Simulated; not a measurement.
## What each rung costs, and what it gives

The pair of NH4⁺ (SMILES [NH4+], atoms 1–5) and CH3NO (SMILES NC=O, atoms 6–11), both closed shells, in one local arrangement (a lower one may exist), relaxed at PBE0-D4/def2-TZVP:

```
11
angstrom
N 0.5107 -0.0340 -2.1996
H -0.2603 0.3163 -2.7662
H 0.7335 -0.9801 -2.5043
H 0.2064 -0.0444 -1.1331
H 1.3236 0.5598 -2.3509
N -0.7926 -0.0792 2.3795
C -0.0545 0.1404 1.3102
O -0.4074 -0.1727 0.1691
H -1.6945 -0.5235 2.2898
H -0.4735 0.1895 3.2954
H 0.9087 0.6278 1.5100
```

Interaction energies are counterpoise-corrected; the time is that of the whole pair.

Basis: as named in each row; cores frozen in the correlated methods. B3LYP uses VWN-RPA correlation. Extrapolation: Hartree–Fock as exp(−7.88 √X), correlation as X^−2.97.

Times are rough, for one single point on 4 threads of a shared host (Arm Neoverse V1).

The estimate by CCSD(T) at an estimated basis limit (MP2 extrapolated from triple and quadruple zeta, plus CCSD(T) − MP2 in triple zeta) is -1.522 eV.

```tsv
method	basis	time (s)	interaction energy (eV)	method less estimate
HF	STO-3G	under 1	-1.676	-0.154
PBE-D4	STO-3G	under 1	-2.146	-0.624
SPW92	def2-SVP	under 1	-1.855	-0.333
B3LYP-D4	6-31G	under 1	-1.690	-0.168
PBE0-D4	def2-SVP	under 1	-1.660	-0.139
PBE-D4	def2-SVP	under 1	-1.646	-0.124
PBE-D4	def2-TZVPPD	2	-1.601	-0.079
revPBE-D4	def2-TZVPPD	2	-1.540	-0.018
BLYP-D4	def2-TZVPPD	2	-1.551	-0.029
PBE0-D4	def2-TZVPPD	2	-1.621	-0.099
wB97M-V	def2-SVP	3	-1.608	-0.086
B3LYP-D4	def2-TZVPPD	3	-1.588	-0.066
HSE06-D4	def2-TZVPPD	3	-1.620	-0.098
CCSD(T)	def2-SVP	3	-1.438	0.084
r2SCAN-D4	def2-TZVPPD	4	-1.600	-0.078
B2PLYP	def2-TZVPPD	6	-1.522	0.000
wB97X-V	def2-TZVPPD	6	-1.563	-0.041
wB97M-V	def2-TZVPPD	8	-1.557	-0.035
B97M-V	def2-TZVPPD	8	-1.547	-0.025
MP2	def2-QZVPPD	20	-1.505	0.017
CCSD(T)	def2-TZVPPD	170	-1.484	0.038
```

No T1 diagnostic of these runs exceeds 0.018.
